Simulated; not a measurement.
Input file:

```yaml
crystal:
  periodic: [false, false, false]
  atoms:
    - {symbol: Al, position_ang: [0.000000, 0.000000, 0.941700]}
    - {symbol: Ga, position_ang: [0.000000, 0.000000, -3.465300]}
    - {symbol: H, position_ang: [0.000000, 0.000000, 2.523600]}
basis:
  gaussian: {orbitals: 6-31G}
magnetization: {spin_polarized: false, initial_magnetization: 3}
correlation: {method: ccsd, electrons: outside_noble_gas}
scf: {omitted_lower_state_checks: [cluster_reference]}
```

```sh
$ dft run in.yaml --threads 1 --pin off --events-out ev --progress --plain --max-ram 2393MiB
```

Problem. Roughly how long does this take on 1 thread of Arm Neoverse V2, shared host, and how much host memory?

Solution. 3.4 s wall and 0.19 GiB.

```
these checks for a lower state are left out or cut short: cluster_reference
420 factors; integrals over basis functions are off by at most 4.7e-4 eV
mean field evaluation 1: about -58918.5963 eV, gradient 4.5e0 eV
mean field evaluation 2: about -58918.6077 eV, gradient 4.6e0 eV
mean field evaluation 4: about -58919.1175 eV, gradient 1.6e0 eV
mean field evaluation 8: about -58919.1765 eV, gradient 3.9e-1 eV
mean field evaluation 16: about -58919.4428 eV, gradient 3.7e0 eV
mean field evaluation 32: about -58920.2812 eV, gradient 2.6e-3 eV
mean field evaluation 64: about -58920.2690 eV, gradient 2.0e-1 eV
mean field evaluation 96: about -58920.2202 eV, gradient 1.2e-1 eV
mean field evaluation 128: about -58920.2124 eV, gradient 1.3e0 eV
mean field evaluation 160: about -58920.2210 eV, gradient 4.7e-6 eV
...
cycle   9  -1.60576965 eV  change   -9.4e-4 eV  update   1.1e-3
cycle  10  -1.60697005 eV  change   -1.2e-3 eV  update   6.0e-4
cycle  11  -1.60722853 eV  change   -2.6e-4 eV  update   3.4e-4
cycle  12  -1.60708664 eV  change    1.4e-4 eV  update   1.9e-4
cycle  13  -1.60703479 eV  change    5.2e-5 eV  update   8.7e-5
cycle  14  -1.60709551 eV  change   -6.1e-5 eV  update   5.2e-5
cycle  15  -1.60710840 eV  change   -1.3e-5 eV  update   2.9e-5
cycle  16  -1.60710517 eV  change    3.2e-6 eV  update   1.9e-5
cycle  17  -1.60709766 eV  change    7.5e-6 eV  update   9.8e-6
cycle  18  -1.60709576 eV  change    1.9e-6 eV  update   5.2e-6
Total energy: -58921.88825909 eV, -2165.3394548312 hartree
Checks for a lower state left out: cluster_reference
```
